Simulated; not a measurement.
The input, for the program:

```yaml
crystal:
  periodic: [false, false, false]
  atoms:
    - {symbol: Ga, position_ang: [0.000000, -0.069543, 0.888688]}
    - {symbol: B, position_ang: [0.000000, 1.159402, -0.778760]}
    - {symbol: P, position_ang: [0.000000, -0.248130, -1.728650]}
basis:
  gaussian: {orbitals: cc-pVDZ}
total_charge: 1
magnetization: {spin_polarized: true, initial_magnetization: 0}
hamiltonian: {xc: hf}
output: {orbitals: {seedname: orbitals}}
```

```sh
$ dft run in.yaml --threads 1 --pin off --events-out ev --progress --plain --max-ram 2393MiB
```

(1) Roughly how long does this take on 1 thread of Arm Neoverse V1, shared host, and how much host memory?

```
649 factors; integrals over basis functions are off by at most 8.0e-4 eV
mean field evaluation 1: about -62262.5483 eV, gradient 1.8e1 eV
mean field evaluation 2: about -62262.9306 eV, gradient 1.7e1 eV
mean field evaluation 4: about -62265.7747 eV, gradient 1.4e0 eV
mean field evaluation 8: about -62265.8281 eV, gradient 1.0e-1 eV
mean field evaluation 16: about -62265.9318 eV, gradient 7.5e-1 eV
mean field evaluation 32: about -62267.2227 eV, gradient 2.2e-5 eV
mean field evaluation 64: about -62266.1993 eV, gradient 2.5e-1 eV
mean field evaluation 96: about -62264.0347 eV, gradient 7.9e0 eV
mean field evaluation 128: about -62267.1138 eV, gradient 4.8e-1 eV
mean field evaluation 160: about -62266.8770 eV, gradient 1.8e-1 eV
mean field evaluation 192: about -62266.8784 eV, gradient 3.4e-4 eV
mean field evaluation 224: about -62265.7488 eV, gradient 7.2e0 eV
mean field evaluation 256: about -62265.8285 eV, gradient 2.9e-2 eV
mean field evaluation 288: about -62266.6195 eV, gradient 4.6e0 eV
mean field evaluation 320: about -62267.0289 eV, gradient 1.3e0 eV
mean field -62267.22271779 eV, -2288.2782286393 hartree, gradient 2.3e-5 eV, S^2 1.259666; 11 other end points of the search recorded, 0 dependent functions left out
reference -62267.22271779 eV, -2288.2782286393 hartree; 25, 25 occupied and 34, 34 virtual orbitals, 649 factors
Total energy: -62267.22271779 eV, -2288.2782286393 hartree
```

Answers

(1) 8 s wall and 0.14 GiB.
